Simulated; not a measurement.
A made-up structure of C$_{3}$H$_{2}$F, doublet:

```xyz
6
angstrom
C -1.3821 -1.4484 0.8661
C -0.6219 -0.6453 0.3938
C 0.2888 0.3511 -0.1520
F 0.9454 -0.1286 -1.2628
H 0.0329 -1.4696 0.5177
H -0.2676 1.2470 -0.4428
```

It is relaxed with PBE-D4/def2-SVP and then PBE0-D4/def2-TZVP. Atoms count as bonded within 1.22 times the sum of their covalent radii (H–H: 0.88 Å). The end point is not checked to be a true minimum.

Problem. Does its bonding change? (Judge from chemistry; the calculation decides.)

Solution. The calculation gives: No: no bond forms or breaks.

Where it ends: The first stage lowers the energy by 1.26 eV in 9 steps. It ends as C₃H₂F ([C][CH][CH][F]):
```json
{"atom": "C1", "x (Å)": "-1.4622", "y (Å)": "-1.1082", "z (Å)": "1.1599"}
{"atom": "C2", "x (Å)": "-0.4680", "y (Å)": "-0.7935", "z (Å)": "0.3411"}
{"atom": "C3", "x (Å)": "0.0682", "y (Å)": "0.2618", "z (Å)": "-0.3705"}
{"atom": "F4", "x (Å)": "1.1594", "y (Å)": "0.0681", "z (Å)": "-1.1062"}
{"atom": "H5", "x (Å)": "0.0197", "y (Å)": "-1.7901", "z (Å)": "0.2885"}
{"atom": "H6", "x (Å)": "-0.3217", "y (Å)": "1.2682", "z (Å)": "-0.3928"}
```

Labels in which every atom is bracketed show which atoms are joined, not bond orders.

For scale, one of the runs: PBE0-D4/def2-TZVP relaxation, 136 basis functions, launched by `dft run in.yaml --threads 2 --pin off --events-out ev --progress --plain --max-ram 4352MiB`. The run took about 55 s on 2 CPU threads of an Arm Neoverse V2 (shared host).
